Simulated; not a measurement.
Born–Oppenheimer molecular dynamics of AlF2 (3 atoms, charge 0, multiplicity 2). It goes on from the last frame of an earlier run, with new velocities.

All numbers below come from UKS PBE-D4/STO-3G.

```yaml
ensemble: NVT, Langevin thermostat
time_step: 2 fs
steps_asked: 166
set_temperature: 300 K
friction: 0.02 /fs
seed: 941257
```

First frame:

```xyz
3
Properties=species:S:1:pos:R:3
F 0.466 -1.331 0.103
Al 0.458 0.330 0.290
F -0.931 0.938 -0.403
```

Question: What does the run give?

Answer: All steps were run.

```
steps done                                               : 166
time covered                                             : 332 fs
mean temperature over the second half                    : 269 K
spread of the potential energy over the second half      : 10.5 meV per atom
mean potential energy of the second half above the start : 14.9 meV per atom
```

The mean temperature of the second half is 10 % below the set value. A run of 0.33 ps of so small a system gives no equilibrium averages. Limits of this set-up: minimal basis.

Question: What happens to the structure?

Answer: The same pairs are bonded in the first frame and the last. Pairs count as bonded within 1.25 times the sum of covalent radii (0.12 Å more for H–H). Another seed would give other details.

Question: How do temperature and energy run in time?

Answer: 
| time (fs) | T (K) | potential energy less start (eV) |
| --- | --- | --- |
| 0.0 | 200 | 0.000 |
| 26.0 | 193 | 0.045 |
| 52.0 | 200 | 0.007 |
| 78.0 | 552 | 0.022 |
| 104.0 | 388 | 0.009 |
| 130.0 | 170 | 0.016 |
| 156.0 | 316 | 0.043 |
| 182.0 | 279 | 0.029 |
| 208.0 | 137 | 0.014 |
| 234.0 | 137 | 0.038 |
| 260.0 | 366 | 0.004 |
| 286.0 | 337 | 0.077 |
| 312.0 | 257 | 0.142 |

Run time: 2.9 min on 1 thread of Arm Neoverse N1, with other jobs on the host, peak memory 0.1 GiB.
